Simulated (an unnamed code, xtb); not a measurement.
# C3H4S: which of two isomers lies lower

Structure X: `C=CC=S`, a singlet. Structure Y: `C1=CSC1`, a singlet. Both are isolated molecules in the gas phase, relaxed with PBE-D3(BJ)/def2-SVP; each stands in its lowest conformer found.

Runs give these differences E(Y) − E(X): GFN2-xTB −0.186 eV; HF/STO-3G −0.950 eV (at GFN2-xTB geometries); r2SCAN-D4/def2-SVP +0.304 eV (at GFN2-xTB geometries).

Q: Which of the two would you expect CCSD(T)/def2-TZVP electronic energies to favour?

A: Structure X; the calculation gives E(Y) − E(X) = +0.269 eV.

The same difference at several levels:

```
              level             geometry  E(Y) − E(X) (eV)  departure from the last row (eV)  job, with rough time for the two
           GFN2-xTB             GFN2-xTB              −0.186                            −0.455                      optimisation
          HF/STO-3G             GFN2-xTB              −0.950                            −1.219              single point, 0.52 s
 r2SCAN-D4/def2-SVP             GFN2-xTB              +0.304                            +0.035               single point, 3.2 s
PBE-D3(BJ)/def2-SVP  PBE-D3(BJ)/def2-SVP              +0.235                            −0.034                optimisation, 28 s
       HF/def2-TZVP  PBE-D3(BJ)/def2-SVP              +0.420                            +0.151           part of the CCSD(T) run
      MP2/def2-TZVP  PBE-D3(BJ)/def2-SVP              +0.160                            −0.109           part of the CCSD(T) run
  CCSD(T)/def2-TZVP  PBE-D3(BJ)/def2-SVP              +0.269                                                  single point, 75 s
```

As drawn, Y has 2 C–S in place of 1 C=S. Structure X has no ring, Y a 4-membered ring.

GFN2-xTB, HF/STO-3G put the two in the other order. The largest departure from CCSD(T)/def2-TZVP is that of HF/STO-3G, 1.219 eV.

With harmonic frequencies from PBE-D3(BJ)/def2-SVP (ideal gas, rigid rotor, one conformer each, 200 K, 1 atm): the zero-point term adds +0.012 eV; ΔH is +0.269 and ΔG +0.292 eV.

The correlated steps freeze 8 core orbitals. Run with the unnamed code, xtb 6.7.1; the last row on 2 threads of Intel(R) Xeon(R) Processor @ 2.50GHz (Skylake/Cascade Lake) on a shared host.
